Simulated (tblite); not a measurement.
# C5H6S (SMILES C#CC(=C)SC): GFN2-xTB

Aim: the energy change on altering one bond length of C5H6S at GFN2-xTB, from 2 runs. 

Program for the calculation: tblite 0.8.0.

16 further runs of the same task are left out: 16 set aside as unsound or not needed.

## 1. Starting point

C5H6S: 12 atoms, total charge 0, spin state singlet. SMILES: `C#CC(=C)SC`. The shape is that of a PBE0-D4/def2-TZVP optimisation. This is one conformer, not always the lowest.

Bond lengths: C1–C2 1.203 Å, C2–C3 1.420 Å, C3–C4 1.337 Å, C3–S5 1.766 Å, S5–C6 1.797 Å, C1–H7 1.064 Å, C4–H8 1.082 Å, C4–H9 1.083 Å, C6–H10 1.090 Å, C6–H11 1.090 Å, C6–H12 1.089 Å. Some angles: C1–C2–C3 177.8°, C2–C3–C4 122.3°, C2–C3–S5 117.5°, C4–C3–S5 120.0°, C3–S5–C6 102.3°, C2–C1–H7 178.8°, C3–C4–H8 120.5°, C3–C4–H9 120.9°, S5–C6–H10 105.7°, S5–C6–H11 111.4°.

## 2. Energy and forces at GFN2-xTB

run.py reads:

```python
# GFN2-xTB energy and gradient
import json
import numpy as np
from tblite.interface import Calculator

symbols = ["C", "C", "C", "C", "S", "C", "H", "H", "H", "H", "H", "H"]
numbers = np.array([6, 6, 6, 6, 16, 6, 1, 1, 1, 1, 1, 1])
positions = np.array([  # bohr
    [1.052200, -3.912111, -1.445074],
    [0.294986, -2.314348, -0.016441],
    [-0.575422, -0.357158, 1.598708],
    [-2.246317, -0.773087, 3.447427],
    [0.802378, 2.660545, 1.240227],
    [1.164071, 2.893549, -2.129154],
    [1.708123, -5.354917, -2.683222],
    [-2.930020, -2.663758, 3.824428],
    [-2.913958, 0.762316, 4.623971],
    [2.126509, 4.684631, -2.464392],
    [-0.662727, 2.915280, -3.079876],
    [2.325308, 1.354745, -2.851975],
])

calculator = Calculator("GFN2-xTB", numbers, positions, charge=0, uhf=0)
calculator.set("accuracy", 0.1)
calculator.add("spin-polarization", 1.0)
result = calculator.singlepoint()

print(f"E(total): {result.get('energy'):.8f} Eh")
eps = np.atleast_2d(result.get("orbital-energies")) * 27.211386
occ = np.atleast_2d(result.get("orbital-occupations"))
filled = occ.sum(axis=0) if eps.shape[0] == 1 else occ[0]
homo = np.nonzero(filled > 0.5)[0].max()
print(f"HOMO {eps[0, homo]:.4f} eV")
if homo + 1 < eps.shape[1]:
    print(f"LUMO {eps[0, homo + 1]:.4f} eV, gap {eps[0, homo + 1] - eps[0, homo]:.4f} eV")
mu = result.get("dipole") * 2.541746
print(f"Dipole moment: {np.linalg.norm(mu):.4f} D, components " + " ".join(f"{c:.4f}" for c in mu))
q = result.get("charges")
g = result.get("gradient")
print("atom     charge      dE/dx        dE/dy        dE/dz   (Eh/bohr)")
for i, s in enumerate(symbols):
    print(f"{s:<2}{i + 1:<3} {q[i]:9.4f} {g[i, 0]:12.7f} {g[i, 1]:12.7f} {g[i, 2]:12.7f}")
print(f"gradient norm {np.linalg.norm(g):.6f} Eh/bohr")
out = {k: np.asarray(result.get(k)).tolist() for k in ("energy", "gradient", "charges", "dipole", "orbital-energies", "orbital-occupations")}
out.update(symbols=symbols, positions=(positions * 0.529177210903).tolist())
json.dump(out, open("results.json", "w"))
```

Command:

```console
$ python run.py
```

Log:

```text
------------------------------------------------------------
  cycle        total energy    energy error   density error
------------------------------------------------------------
      1     -16.88451642308  -1.7194454E+01   1.6578121E-01
      2     -16.88846430979  -3.9478867E-03   9.5887508E-02
      3     -16.83070820961   5.7756100E-02   5.3549897E-02
      4     -16.89504615471  -6.4337945E-02   1.0944910E-02
      5     -16.89458775797   4.5839674E-04   8.6564441E-03
      6     -16.89597530412  -1.3875461E-03   1.6700968E-03
      7     -16.89598909495  -1.3790834E-05   8.9432379E-04
      8     -16.89599091164  -1.8166895E-06   3.7653113E-04
      9     -16.89599112433  -2.1268626E-07   1.5146686E-04
     10     -16.89599118041  -5.6078594E-08   5.1039840E-05
     11     -16.89599119614  -1.5730539E-08   1.8828922E-05
     12     -16.89599119668  -5.4175686E-10   5.1100998E-06
     13     -16.89599119695  -2.7099034E-10   1.3833118E-06
------------------------------------------------------------

 total:                                   0.025 sec
E(total): -16.89599120 Eh
HOMO -9.8125 eV
LUMO -6.7454 eV, gap 3.0671 eV
Dipole moment: 2.0385 D, components -0.1599 -0.8474 -1.8471
atom     charge      dE/dx        dE/dy        dE/dz   (Eh/bohr)
C 1     -0.0938   -0.0023243    0.0038073    0.0042047
C 2     -0.0176    0.0006011   -0.0022971   -0.0003596
C 3      0.0759    0.0025575    0.0107926   -0.0012440
C 4     -0.0938   -0.0003030    0.0001301    0.0001746
S 5     -0.1617    0.0000647   -0.0049587   -0.0045188
C 6     -0.0469   -0.0038789   -0.0024099    0.0103650
H 7      0.0790    0.0035499   -0.0075516   -0.0069787
H 8      0.0469    0.0003385   -0.0044146    0.0006084
H 9      0.0511   -0.0023436    0.0046209    0.0019845
H 10     0.0574    0.0011680    0.0016716   -0.0000884
H 11     0.0498   -0.0007648    0.0007564   -0.0025340
H 12     0.0537    0.0013350   -0.0001470   -0.0016138
gradient norm 0.022948 Eh/bohr
```

It took 0.36 s on 1 thread of Intel Xeon at 2.50GHz (Skylake/Cascade Lake), shared host.

## 3. The distorted shape, same level

molecule.xyz reads:

```xyz
12

C      0.149357    -2.828446    -0.622779
C     -0.251343    -1.982946     0.133221
C     -0.711943    -0.947246     0.987921
C     -1.596143    -1.167346     1.966221
S      0.017157     0.649654     0.798221
C      0.208557     0.772954    -0.984779
H      0.496457    -3.591946    -1.277979
H     -1.957943    -2.167846     2.165721
H     -1.949443    -0.354846     2.588821
H      1.125300     2.479000    -1.304100
H     -0.758143     0.784454    -1.487879
H      0.823057    -0.041346    -1.367279
```

calc.py reads:

```python
import json
import numpy as np
from tblite.interface import Calculator
from tblite.interface import symbols_to_numbers

symbols = list(map(str, np.loadtxt("molecule.xyz", skiprows=2, usecols=0, dtype=str, ndmin=1)))
numbers = np.array(symbols_to_numbers(symbols))
positions = np.loadtxt("molecule.xyz", skiprows=2, usecols=(1, 2, 3), ndmin=2) / 0.5291772

calc = Calculator("GFN2-xTB", numbers, positions, charge=0, uhf=0)
calc.set("accuracy", 0.1)
calc.add("spin-polarization", 1.0)
wfn = calc.singlepoint()

print(f"total energy: {wfn.get('energy') * 27.211386:.8f} eV")
eps = np.atleast_2d(wfn.get("orbital-energies")) * 27.211386
occ = np.atleast_2d(wfn.get("orbital-occupations"))
filled = occ.sum(axis=0) if eps.shape[0] == 1 else occ[0]
homo = np.nonzero(filled > 0.5)[0].max()
print(f"HOMO {eps[0, homo]:.4f} eV")
if homo + 1 < eps.shape[1]:
    print(f"LUMO {eps[0, homo + 1]:.4f} eV, gap {eps[0, homo + 1] - eps[0, homo]:.4f} eV")
mu = wfn.get("dipole") * 2.541746
print(f"|mu|: {np.linalg.norm(mu):.4f} D, components " + " ".join(f"{c:.4f}" for c in mu))
q = wfn.get("charges")
g = wfn.get("gradient")
print("atom     charge      dE/dx        dE/dy        dE/dz   (Eh/bohr)")
for i, s in enumerate(symbols):
    print(f"{s:<2}{i + 1:<3} {q[i]:9.4f} {g[i, 0]:12.7f} {g[i, 1]:12.7f} {g[i, 2]:12.7f}")
print(f"gradient norm {np.linalg.norm(g):.6f} Eh/bohr")
out = {k: np.asarray(wfn.get(k)).tolist() for k in ("energy", "gradient", "charges", "dipole", "orbital-energies", "orbital-occupations")}
out.update(symbols=symbols, positions=(positions * 0.529177210903).tolist())
json.dump(out, open("results.json", "w"))
```

Command:

```console
$ python calc.py
```

Log:

```text
------------------------------------------------------------
  cycle        total energy    energy error   density error
------------------------------------------------------------
      1     -16.76477018378  -1.7057669E+01   1.6379669E-01
      2     -16.76657624213  -1.8060583E-03   9.6797951E-02
      3     -16.66829898932   9.8277253E-02   6.8513884E-02
      4     -16.77676321526  -1.0846423E-01   1.1723824E-02
      5     -16.77729862886  -5.3541359E-04   7.6931159E-03
      6     -16.77794347959  -6.4485073E-04   2.1130010E-03
      7     -16.77796931387  -2.5834284E-05   1.1808966E-03
      8     -16.77796858438   7.2948814E-07   9.1071235E-04
      9     -16.77797890959  -1.0325210E-05   3.7696408E-04
     10     -16.77797926866  -3.5906633E-07   1.1247214E-04
     11     -16.77797937919  -1.1053726E-07   3.8605480E-05
     12     -16.77797938353  -4.3352522E-09   8.4275764E-06
     13     -16.77797938404  -5.0543747E-10   1.8658152E-06
------------------------------------------------------------

 total:                                   0.023 sec
total energy: -456.55207332 eV
HOMO -9.9189 eV
LUMO -8.3699 eV, gap 1.5490 eV
|mu|: 2.1941 D, components -0.4915 -1.4730 -1.5501
atom     charge      dE/dx        dE/dy        dE/dz   (Eh/bohr)
C 1     -0.0919   -0.0022993    0.0039281    0.0042525
C 2     -0.0188    0.0006088   -0.0016222   -0.0000275
C 3      0.0779    0.0029402    0.0136313    0.0007626
C 4     -0.0930   -0.0003993   -0.0010988    0.0003318
S 5     -0.1486   -0.0051198   -0.0162534    0.0055741
C 6     -0.0092   -0.0177162   -0.0296950    0.0052411
H 7      0.0816    0.0034918   -0.0075542   -0.0069350
H 8      0.0520   -0.0001552   -0.0043789    0.0005960
H 9      0.0547   -0.0022961    0.0045961    0.0020747
H 10    -0.0249    0.0325678    0.0606750   -0.0109493
H 11     0.0591   -0.0060732   -0.0116044   -0.0008709
H 12     0.0612   -0.0055495   -0.0106234   -0.0000500
gradient norm 0.084430 Eh/bohr
```

It took 0.31 s on 1 thread of Intel Xeon at 2.50GHz (Skylake/Cascade Lake), shared host.

## 4. Summary of results

At GFN2-xTB:

```
                                                          quantity         value
                                         first shape: total energy  -16.89599 Eh
                                        first shape: dipole moment        2.04 D
                                          first shape: HOMO energy      -9.81 eV
                                          first shape: LUMO energy      -6.75 eV
                                        first shape: HOMO–LUMO gap       3.07 eV
                             first shape: largest force on an atom    0.582 eV/Å
                                     distorted shape: total energy  -16.77798 Eh
                                    distorted shape: dipole moment        2.19 D
                                      distorted shape: HOMO energy      -9.92 eV
                                      distorted shape: LUMO energy      -8.37 eV
                                    distorted shape: HOMO–LUMO gap       1.55 eV
                         distorted shape: largest force on an atom    3.586 eV/Å
energy change with the C6–H10 bond stretched from 1.090 to 1.963 Å      3.211 eV
```

**Reading.** With the C6–H10 bond stretched from 1.090 to 1.963 Å the energy rises by 3.21 eV (310 kJ/mol). The first shape isn't relaxed at this level, so the change isn't measured from a minimum. The largest force (first shape) is 0.58 eV/Å: the shape isn't a stationary point for this species at this level. Mulliken charges (first shape) run from -0.16 on S5 to +0.08 on H7. Mulliken charges (distorted shape) run from -0.15 on S5 to +0.08 on H7.
